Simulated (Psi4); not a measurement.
# B3LYP/cc-pVTZ run of [CHO2]− (formate(1-))

Aim: the energy change on altering one bond length of [CHO2]− (formate(1-)) at B3LYP/cc-pVTZ, from 2 runs. 

Program for the calculation: Psi4 1.11.

## Step 1: Starting point

[CHO2]− has 4 atoms, charge -1, and is taken as a singlet. SMILES: `O=C[O-]`. The coordinates come from a PBE0-D4/def2-TZVPD relaxation.

Bond lengths: O1–C2 1.246 Å, C2–O3 1.246 Å, C2–H4 1.139 Å. Angles: O1–C2–O3 130.4°, O1–C2–H4 114.8°, O3–C2–H4 114.8°.

## Step 2: A single-point energy at B3LYP/cc-pVTZ

input.json reads:

```json
{
 "schema_name": "qcschema_input",
 "schema_version": 1,
 "molecule": {
  "schema_name": "qcschema_molecule",
  "schema_version": 2,
  "symbols": ["O", "C", "O", "H"],
  "geometry": [-2.23701999, 0.0400433, 0.79049134, -0.01608157, -0.03898505, 0.01470207, 1.49424424, -1.84000743, -0.111097, 0.75885732, 1.83894918, -0.69409641],
  "molecular_charge": -1,
  "molecular_multiplicity": 1,
  "fix_symmetry": "c1",
  "fix_com": true,
  "fix_orientation": true
 },
 "driver": "energy",
 "model": {
  "method": "b3lyp",
  "basis": "cc-pVTZ"
 },
 "keywords": {
  "puream": true,
  "e_convergence": 1e-09,
  "d_convergence": 1e-08,
  "scf_type": "pk",
  "dft_radial_points": 99,
  "dft_spherical_points": 590,
  "scf_properties": ["QUADRUPOLE", "DIPOLE", "MAYER_INDICES"]
 }
}
```

On the command line:

```
psi4 --qcschema input.json -n 1 --memory 2200MB
```

stdout:

```text
[...]
  Running in c1 symmetry.
[...]
  Nuclear repulsion =   62.760027893130790
[...]
  Multiplicity = 1
[...]
  Nalpha       = 12
  Nbeta        = 12
[...]
    Number of basis functions: 104
[...]
   @RKS iter   1:  -188.97494679317577   -3.09919e-01   8.52522e-03 DIIS/ADIIS
[...]
   @RKS iter  11:  -189.27201712637634   -5.96856e-13   1.06648e-09 DIIS
[...]
    Orbital Energies [Eh]
    ---------------------
    Doubly Occupied:
       1A    -18.842844     2A    -18.842838     3A    -10.030684
       4A     -0.799303     5A     -0.717249     6A     -0.319567
       7A     -0.216566     8A     -0.183069     9A     -0.169615
      10A     -0.032900    11A     -0.020789    12A     -0.015492
[...]
  @RKS Final Energy:  -189.27201712637634
   => Energetics <=
    Nuclear Repulsion Energy =             62.7600278931307898
    One-Electron Energy =                -390.1835824930809054
    Two-Electron Energy =                 156.9428783094333255
    DFT Exchange-Correlation Energy =     -18.7913408358595291
    Empirical Dispersion Energy =           0.0000000000000000
    VV10 Nonlocal Energy =                  0.0000000000000000
    Total Energy =                       -189.2720171263763405
[...]
 Multipole Moments:
 ------------------------------------------------------------------------------------
     Multipole            Electronic (a.u.)      Nuclear  (a.u.)        Total (a.u.)
 ------------------------------------------------------------------------------------
 L = 1.  Multiply by 2.5417464519 to convert [e a0] to [Debye]
 Dipole X            :          5.6622275           -5.2798381            0.3823894
 Dipole Y            :         13.7212721          -12.7946742            0.9265979
 Dipole Z            :         -5.1790216            4.8292707           -0.3497509
 Magnitude           :                                                    1.0616643
 L = 2.  Multiply by 1.3450342976 to convert [e a0^2] to [Debye ang]
 Quadrupole XX       :        -77.7927185           58.4736104          -19.3191081
 Quadrupole XY       :         23.1851192          -21.3127236            1.8723956
[...]
```

The result, in JSON:

```text
{
 "driver": "energy",
 "model": {
  "method": "b3lyp",
  "basis": "cc-pVTZ"
 },
 "success": true,
 "return_result": -189.27201712637634,
 "properties": {
  "calcinfo_nbasis": 104,
  "calcinfo_nmo": 104,
  "calcinfo_nalpha": 12,
  "calcinfo_nbeta": 12,
  "calcinfo_natom": 4,
  "nuclear_repulsion_energy": 62.76002789313079,
  "return_energy": -189.27201712637634,
  "scf_one_electron_energy": -390.1835824930809,
  "scf_two_electron_energy": 156.94287830943333,
  "scf_xc_energy": -18.79134083585953,
  "scf_dipole_moment": [0.38238942222025063, 0.9265979256523718, -0.3497508740266877],
  "scf_total_energy": -189.27201712637634,
  "scf_iterations": 11
 }
}
```

It took 14 s on 1 thread of Intel Xeon Platinum 8259CL at 2.50GHz (Skylake/Cascade Lake), shared host; peak memory 1.1 GiB.

## Step 3: The distorted shape, same level

calc.py reads:

```python
import psi4

psi4.set_memory('2200 MB')
psi4.set_num_threads(1)
psi4.core.set_output_file('cho2.out', False)

geom = psi4.geometry("""
-1 1
O     -1.360117     0.027465     0.479906
C     -0.008510    -0.020630     0.007780
O      0.790720    -0.973690    -0.058790
H      0.401570     0.973130    -0.367300
units angstrom
symmetry c1
""")

options = {'basis': 'cc-pVTZ', 'puream': True, 'e_convergence': 1e-09, 'd_convergence': 1e-08, 'scf_type': 'pk', 'dft_radial_points': 99, 'dft_spherical_points': 590}
psi4.set_options(options)

energy_value, wavefunction = psi4.energy("b3lyp", molecule=geom, return_wfn=True)
psi4.oeprop(wavefunction, "QUADRUPOLE", "LOWDIN_CHARGES", "MULLIKEN_CHARGES", title="B3LYP")
print(f'total energy {energy_value:.8f} hartree = {energy_value * 27.211386:.5f} eV')
for k, v in sorted(psi4.core.scalar_variables().items()):
    print(f'{k:45s} {v:18.10f}')
```

On the command line:

```
python calc.py
```

cho2.out:

```text
[...]
  Running in c1 symmetry.
[...]
  Nuclear repulsion =   58.889904980791300
[...]
  Multiplicity = 1
[...]
  Nalpha       = 12
  Nbeta        = 12
[...]
    Number of basis functions: 104
[...]
   @RKS iter   1:  -188.96460879286835   -5.35413e-01   8.31117e-03 ADIIS/DIIS
[...]
   @RKS iter  12:  -189.24545473653131   -3.97904e-13   1.06309e-09 DIIS
[...]
    Orbital Energies [Eh]
    ---------------------
    Doubly Occupied:
       1A    -18.873954     2A    -18.838398     3A    -10.054850
       4A     -0.791977     5A     -0.661535     6A     -0.336034
       7A     -0.217546     8A     -0.172406     9A     -0.157924
      10A     -0.031511    11A     -0.021745    12A     -0.005903
[...]
  @RKS Final Energy:  -189.24545473653131
   => Energetics <=
    Nuclear Repulsion Energy =             58.8899049807913002
    One-Electron Energy =                -382.5072285179948040
    Two-Electron Energy =                 153.0702809170429930
    DFT Exchange-Correlation Energy =     -18.6984121163708075
    Empirical Dispersion Energy =           0.0000000000000000
    VV10 Nonlocal Energy =                  0.0000000000000000
    Total Energy =                       -189.2454547365313147
[...]
 Multipole Moments:
 ------------------------------------------------------------------------------------
     Multipole            Electronic (a.u.)      Nuclear  (a.u.)        Total (a.u.)
 ------------------------------------------------------------------------------------
 L = 1.  Multiply by 2.5417464519 to convert [e a0] to [Debye]
 Dipole X            :         -0.0312794            0.5590424            0.5277630
 Dipole Y            :         -0.9357453            1.2108480            0.2751028
 Dipole Z            :          0.2263274           -0.4782515           -0.2519241
 Magnitude           :                                                    0.6462825
 L = 2.  Multiply by 1.3450342976 to convert [e a0^2] to [Debye ang]
 Quadrupole XX       :        -88.4624826           68.5576150          -19.9048677
 Quadrupole XY       :         28.4868457          -26.0211903            2.4656554
[...]
  Mulliken Charges: (a.u.)
   Center  Symbol    Alpha    Beta     Spin     Total
       1     O     4.32098  4.32098  0.00000 -0.64196
       2     C     2.87776  2.87776  0.00000  0.24449
       3     O     4.23141  4.23141  0.00000 -0.46281
       4     H     0.56986  0.56986  0.00000 -0.13972
   Total alpha = 12.00000, Total beta = 12.00000, Total charge = -1.00000
  Lowdin Charges: (a.u.)
   Center  Symbol    Alpha    Beta     Spin     Total
       1     O     4.15113  4.15113  0.00000 -0.30227
       2     C     3.26241  3.26241  0.00000 -0.52482
[...]
```

The script printed:

```text
total energy -189.24545474 hartree = -5149.63112 eV
CURRENT ENERGY                                   -189.2454547365
CURRENT REFERENCE ENERGY                         -189.2454547365
DD SOLVATION ENERGY                                 0.0000000000
DFT FUNCTIONAL TOTAL ENERGY                      -189.2454547365
DFT TOTAL ENERGY                                 -189.2454547365
DFT VV10 ENERGY                                     0.0000000000
DFT XC ENERGY                                     -18.6984121164
GRID ELECTRONS ALPHA                               11.9999999680
GRID ELECTRONS BETA                                11.9999999680
GRID ELECTRONS TOTAL                               23.9999999359
NUCLEAR REPULSION ENERGY                           58.8899049808
ONE-ELECTRON ENERGY                              -382.5072285180
PCM POLARIZATION ENERGY                             0.0000000000
PE ENERGY                                           0.0000000000
SCF ITERATION ENERGY                             -189.2454547365
SCF ITERATIONS                                     12.0000000000
SCF TOTAL ENERGY                                 -189.2454547365
TWO-ELECTRON ENERGY                               153.0702809170
XC GRID RADIAL POINTS                              99.0000000000
XC GRID SPHERICAL POINTS                          590.0000000000
XC GRID TOTAL POINTS                           224752.0000000000
```

It took 14 s on 1 thread of Intel Xeon Platinum 8259CL at 2.50GHz (Skylake/Cascade Lake), shared host; peak memory 1 GiB.

## Step 4: Outcome

Level: B3LYP/cc-pVTZ.

```
                                                              quantity          value
                                             first shape: total energy  -189.27202 Eh
                                              first shape: HOMO energy       -0.42 eV
                                              first shape: LUMO energy        7.20 eV
    first shape: HOMO–LUMO gap (to an unbound level, set by the basis)        7.62 eV
                                         distorted shape: total energy  -189.24545 Eh
                                          distorted shape: HOMO energy       -0.16 eV
                                          distorted shape: LUMO energy        6.44 eV
distorted shape: HOMO–LUMO gap (to an unbound level, set by the basis)        6.60 eV
     energy change with the O1–C2 bond stretched from 1.246 to 1.433 Å       0.723 eV
```

With the O1–C2 bond stretched from 1.246 to 1.433 Å the energy rises by 0.72 eV (16.7 kcal/mol). The first shape isn't relaxed at this level, so the change isn't measured from a minimum.
